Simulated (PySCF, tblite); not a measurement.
**C₄H₁₀P₂: geometry, infrared bands and NMR shifts**

Aim: predict the infrared bands and NMR shifts of C₄H₁₀P₂ (`C/C=C\P(C)P`).

Computed with tblite 0.8.0 and PySCF 2.14.0, with density-fitted response routines of our own, on a single molecule in the gas phase. Atoms are numbered from 0 throughout.

## 1. The molecule as given

16 atoms, charge 0, multiplicity 1; geometry from: force field or distance geometry start.

Bonds of the start (Å): C0–C1 1.50, C1–C2 1.33, C2–P3 1.85, P3–C4 1.84, P3–P5 2.28, C0–H6 1.08, C0–H7 1.10, C0–H8 1.09, C1–H9 1.08, C2–H10 1.10, C4–H11 1.10, C4–H12 1.10, C4–H13 1.09, P5–H14 1.42, P5–H15 1.42.

## 2. Optimising the geometry with GFN2-xTB

Job settings and geometry (Å):

```
{"job": {"kind": "relax", "xc": "GFN2-xTB", "basis": "xTB"}, "charge": 0, "multiplicity": 1}
C      2.496200     0.435900    -0.119700
C      1.560300    -0.451400    -0.895200
C      0.300700    -0.788000    -0.618500
P     -0.648000    -0.150500     0.830100
C     -2.189000    -1.148400     0.695300
P     -1.526700     1.733700    -0.096000
H      3.381300    -0.118700     0.171600
H      2.051800     0.863900     0.791300
H      2.809000     1.268000    -0.754100
H      2.007300    -0.892100    -1.774900
H     -0.206300    -1.465300    -1.315300
H     -2.610200    -1.134500    -0.321800
H     -2.956300    -0.777200     1.390700
H     -1.981300    -2.191600     0.944500
H     -2.130800     2.280500     1.069000
H     -0.365600     2.544700    -0.008500
```

Command:

```bash
$ OMP_NUM_THREADS=1 python probes_run.py task.json out
```

The driver reads the jobs from task.json and runs them one after another.

Standard output:

```text
step      E/eV     max force
  0    -507.91768    0.957
  1    -507.95966    0.621
  2    -508.00117    0.474
  3    -508.02427    0.538
  4    -508.04913    0.561
  5    -508.06652    0.366
  6    -508.07603    0.223
  7    -508.08180    0.173
  8    -508.08760    0.236
  9    -508.09250    0.202
 10    -508.09700    0.174
 11    -508.09959    0.145
 12    -508.10113    0.112
 13    -508.10240    0.112
 14    -508.10352    0.078
 15    -508.10448    0.085
 16    -508.10544    0.094
 17    -508.10662    0.086
 18    -508.10794    0.087
 19    -508.10903    0.065
 20    -508.10975    0.055
 21    -508.11031    0.070
 22    -508.11090    0.082
 23    -508.11140    0.071
 24    -508.11169    0.038
 25    -508.11186    0.040
 26    -508.11206    0.046
 27    -508.11236    0.055
 28    -508.11269    0.057
 29    -508.11290    0.031
 30    -508.11301    0.031
 31    -508.11311    0.028
 32    -508.11324    0.035
 33    -508.11338    0.030
 34    -508.11348    0.020
 35    -508.11353    0.016
 36    -508.11358    0.025
 37    -508.11364    0.029
 38    -508.11371    0.021
 39    -508.11376    0.015
 40    -508.11380    0.013
 41    -508.11383    0.017
 42    -508.11388    0.020
 43    -508.11395    0.022
 44    -508.11403    0.022
 45    -508.11409    0.021
 46    -508.11415    0.020
 47    -508.11420    0.023
 48    -508.11425    0.020
 49    -508.11430    0.020
 50    -508.11435    0.016
 51    -508.11439    0.022
 52    -508.11443    0.024
 53    -508.11446    0.019
 54    -508.11450    0.014
 55    -508.11452    0.013
 56    -508.11455    0.016
 57    -508.11458    0.018
 58    -508.11463    0.023
 59    -508.11469    0.024
 60    -508.11474    0.017
 61    -508.11477    0.013
 62    -508.11480    0.012
 63    -508.11482    0.012
 64    -508.11485    0.012
 65    -508.11488    0.013
 66    -508.11490    0.013
 67    -508.11492    0.012
 68    -508.11494    0.013
 69    -508.11496    0.012
 70    -508.11497    0.013
 71    -508.11499    0.011
 72    -508.11501    0.015
 73    -508.11503    0.018
 74    -508.11506    0.014
 75    -508.11508    0.009
```

Relaxation path: (not every step is listed)

```
step  energy from step 0 (eV)  largest force (eV/Å)
   0                   0.0000                0.9570
   1                  -0.0420                0.6214
   2                  -0.0835                0.4741
   3                  -0.1066                0.5379
   4                  -0.1314                0.5605
   5                  -0.1488                0.3659
   6                  -0.1583                0.2234
   7                  -0.1641                0.1725
   8                  -0.1699                0.2355
  14                  -0.1858                0.0775
  20                  -0.1921                0.0548
  26                  -0.1944                0.0461
  32                  -0.1956                0.0347
  38                  -0.1960                0.0215
  44                  -0.1963                0.0223
  50                  -0.1967                0.0163
  56                  -0.1969                0.0164
  62                  -0.1971                0.0124
  68                  -0.1973                0.0130
  70                  -0.1973                0.0126
  71                  -0.1973                0.0112
  72                  -0.1973                0.0154
  73                  -0.1973                0.0180
  74                  -0.1974                0.0136
  75                  -0.1974                0.0093
```

Close pairs (by a distance rule), those that changed most:

```
  bond  before (Å)  after (Å)  change (Å)
 P3–P5       2.276      2.182      -0.094
P5–H14       1.422      1.393      -0.028
P5–H15       1.419      1.392      -0.027
 C2–P3       1.845      1.822      -0.023
 C0–C1       1.505      1.488      -0.017
 P3–C4       1.841      1.854      +0.013
C2–H10       1.096      1.084      -0.012
C4–H11       1.101      1.089      -0.011
```

The final coordinates are the input of the step that follows.

## 3. Vibrational analysis with GFN2-xTB

Job settings and geometry (Å):

```
{"job": {"kind": "ir", "xc": "GFN2-xTB", "basis": "xTB"}, "charge": 0, "multiplicity": 1}
C      2.406230     0.430023    -0.089660
C      1.532559    -0.457458    -0.904481
C      0.260910    -0.725716    -0.634298
P     -0.629204    -0.061957     0.810631
C     -2.137671    -1.133106     0.691551
P     -1.449986     1.696237    -0.187439
H      3.342202    -0.073530     0.149177
H      1.902491     0.710114     0.834821
H      2.651511     1.333993    -0.648191
H      1.995746    -0.894394    -1.782031
H     -0.305143    -1.391464    -1.275625
H     -2.556371    -1.122331    -0.314185
H     -2.885403    -0.772388     1.396767
H     -1.866045    -2.151536     0.965974
H     -1.993086     2.197397     0.993935
H     -0.276339     2.425062    -0.018357
```

Standard output:

```text
mode    cm-1     km/mol
  1      38.4      0.33
  2     118.5      0.58
  3     139.3      8.13
  4     153.5      0.40
  5     162.5      0.68
  6     181.1      1.39
  7     204.6      1.54
  8     269.2      1.14
  9     365.7      0.62
 10     488.0      0.66
 11     524.1      3.10
 12     692.5     15.50
 13     707.0      7.93
 14     722.2      0.29
 15     747.4     17.77
 16     771.2     10.84
 17     884.9     14.38
 18     888.0      9.41
 19     901.3      0.07
 20     980.1     13.21
 21    1034.8      0.51
 22    1069.1      3.25
 23    1122.5     10.39
 24    1214.0      3.10
 25    1304.9     14.04
 26    1316.6      0.78
 27    1393.8      9.41
 28    1442.2      3.20
 29    1453.8      4.34
 30    1461.5      3.09
 31    1471.9      9.68
 32    1675.0     24.09
 33    2255.1     61.79
 34    2323.2    114.42
 35    2986.9      4.78
 36    2991.3     18.20
 37    3002.5     12.63
 38    3007.0      4.80
 39    3009.1      8.23
 40    3012.5      1.15
 41    3015.0     41.13
 42    3034.6     85.35
```

The strongest bands and the atoms that carry them (share of the mass-weighted mode):

```
cm⁻¹  km/mol                        atoms
 692    15.5  H10 34 %, H9 21 %, H14 21 %
 747    17.8   H15 45 %, P3 21 %, C4 19 %
1675    24.1             C1 54 %, C2 40 %
2255    61.8           H14 59 %, H15 38 %
2323   114.4           H15 59 %, H14 37 %
2991    18.2             H8 80 %, H6 12 %
3015    41.1            H6 48 %, H10 28 %
3035    85.3            H9 71 %, H10 12 %
```

## 4. Nuclear shieldings: PBE0/pcSseg-1

The job, as its differences from that of step 3:

```diff
@@ -1,2 +1,2 @@
-{"job": {"kind": "ir", "xc": "GFN2-xTB", "basis": "xTB"}, "charge": 0, "multiplicity": 1}
+{"job": {"kind": "nmr", "xc": "PBE0", "basis": "pcSseg-1"}, "charge": 0, "multiplicity": 1}
 C      2.406230     0.430023    -0.089660
```

With the program's defaults for keys left out, this is: GIAO PBE0/pcSseg-1 NMR shielding, non-relativistic, gas phase.

Standard output:

```text
coarse grid: 13792 points
cycle   1  E = -840.5445707896  dE =  4.643e-01  |g| = 3.839e-01  |ddm| = 3.608e+00
cycle   2  E = -840.5386844012  dE =  5.886e-03  |g| = 4.110e-01  |ddm| = 7.308e-01
cycle   3  E = -840.5836078505  dE = -4.492e-02  |g| = 4.003e-02  |ddm| = 4.317e-01
cycle   4  E = -840.5839280582  dE = -3.202e-04  |g| = 2.467e-02  |ddm| = 8.716e-02
cycle   5  E = -840.5840779059  dE = -1.498e-04  |g| = 7.413e-03  |ddm| = 2.854e-02
cycle   6  E = -840.5840915756  dE = -1.367e-05  |g| = 2.136e-03  |ddm| = 9.489e-03
cycle   7  E = -840.5840926818  dE = -1.106e-06  |g| = 4.117e-04  |ddm| = 2.761e-03
final grid: 122408 points
cycle   8  E = -840.6205361749  dE = -2.980e-05  |g| = 7.772e-03  |ddm| = 3.219e-02
cycle   9  E = -840.6205303224  dE =  5.852e-06  |g| = 9.062e-03  |ddm| = 1.523e-02
cycle  10  E = -840.6205519456  dE = -2.162e-05  |g| = 4.286e-04  |ddm| = 8.962e-03
cycle  11  E = -840.6205519956  dE = -5.006e-08  |g| = 1.460e-04  |ddm| = 7.617e-04
cycle  12  E = -840.6205519998  dE = -4.193e-09  |g| = 6.677e-05  |ddm| = 1.665e-04
cycle  13  E = -840.6205520009  dE = -1.129e-09  |g| = 1.931e-05  |ddm| = 8.613e-05
cycle  14  E = -840.6205520010  dE = -8.959e-11  |g| = 3.505e-06  |ddm| = 1.943e-05
converged SCF energy = -840.6205520010

GIAO shielding tensors (ppm)
atom      isotropic    diamagn.    paramagn.     s11        s22        s33       span
  0 C      165.977     250.359     -84.382    151.201    163.766    182.965     31.764
  1 C       37.722     255.223    -217.500    -82.961     37.064    159.064    242.025
  2 C       45.839     263.724    -217.885    -56.982     61.600    132.900    189.883
  3 P      429.098     968.084    -538.986    371.156    435.123    481.014    109.858
  4 C      171.505     253.695     -82.190    161.713    165.948    186.853     25.140
  5 P      529.507     967.360    -437.853    455.871    541.474    591.176    135.305
  6 H       29.894      28.241       1.653     26.028     27.047     36.607     10.579
  7 H       29.071      31.591      -2.520     24.097     30.374     32.743      8.646
  8 H       29.974      29.423       0.550     26.379     27.837     35.705      9.326
  9 H       25.190      31.243      -6.053     22.865     24.458     28.248      5.383
 10 H       25.772      34.121      -8.349     23.353     24.334     29.628      6.274
 11 H       30.344      31.315      -0.971     26.297     28.602     36.134      9.837
 12 H       30.687      30.311       0.376     26.011     27.990     38.059     12.047
 13 H       30.336      30.657      -0.321     25.602     27.282     38.123     12.521
 14 H       29.522      30.787      -1.265     24.137     26.700     37.729     13.592
 15 H       29.384      30.876      -1.492     23.639     28.405     36.108     12.469
```

Run time: 33 s. Hardware: 1 thread of Arm Neoverse N1, shared host; peak memory 0.7 GiB.

Shifts follow as δ = σ(reference) − σ, with reference shieldings (ppm) from runs at the same level and on the same kind of geometry: 1H TMS 31.72, 13C TMS 186.9, 31P H3PO4 318.4. The references are single molecules in the gas phase, so shifts against H2O, NH3, PH3, H3PO4 or CFCl3 are not on the usual liquid scales and can be off by tens of ppm. Atoms listed in one row are averaged.

```
        atoms                              environment  σ (ppm)  δ (ppm)  δ scaled to CDCl3
           C1                                alkene CH     37.7    149.2              143.7
           C2                                alkene CH     45.8    141.1              135.8
           C0                    allylic methyl carbon    166.0     20.9               18.5
           C4                methyl carbon bonded to P    171.5     15.4               13.1
           H9                 hydrogen on an alkene CH    25.19     6.53               6.26
          H10                 hydrogen on an alkene CH    25.77     5.95               5.71
     H14, H15     hydrogen on a phosphorus bonded to P    29.45     2.26                  –
   H6, H7, H8     hydrogen on an allylic methyl carbon    29.65     2.07               2.06
H11, H12, H13  hydrogen on a methyl carbon bonded to P    30.46     1.26               1.29
           P3              phosphorus bonded to 2 C, P    429.1   -110.7                  –
           P5              phosphorus bonded to P, 2 H    529.5   -211.1                  –
```

The scaled column applies a straight-line fit of computed shieldings to shifts measured in CDCl3 (root-mean-square error 0.16 ppm for H, 1.9 ppm for C).

Charges from the same density, by scheme (e):

```
atoms  Mulliken    IAO  Hirshfeld  ESP fit
   C0     -0.25  -0.43      -0.12     0.08
   C1     -0.16  -0.11      -0.03    -0.20
   C2     -0.37  -0.37      -0.12     0.03
   P3      0.07   0.34       0.11    -0.16
   C4     -0.48  -0.61      -0.17    -0.33
   P5     -0.01   0.00       0.02    -0.30
```

Mayer bond orders: C0–C1 1.07, C1–C2 1.92, C2–P3 0.93, P3–C4 0.97, P3–P5 1.00.

## 5. Results

| quantity | value |
| --- | --- |
| strongest single infrared mode (GFN2-xTB) | 2323 cm⁻¹, 114 km/mol |
| zero-point energy (GFN2-xTB) | 78.0 kcal/mol |
| 13C shifts against TMS (PBE0/pcSseg-1) | 149.2, 141.1, 20.9, 15.4 ppm |
| 1H shifts against TMS (PBE0/pcSseg-1, means over atoms taken as alike) | 6.53, 5.95, 2.26, 2.07, 1.26 ppm |
| 31P shifts against H3PO4 (PBE0/pcSseg-1) | -110.7, -211.1 ppm |

The optimisation took 75 steps and gained 0.197 eV; among the close pairs (by a distance rule), P3–P5 changed most, from 2.276 to 2.182 Å. All 42 modes are real, so the xTB geometry is a minimum. The strongest single mode, at 2323 cm⁻¹, moves mainly H15 and H14. Unscaled tight-binding wavenumbers are off by several per cent, some by more. Its intensities can rank the bands wrongly. At PBE0/pcSseg-1: The widest tensor belongs to C1: span 242 ppm, with a paramagnetic part of -218 ppm.
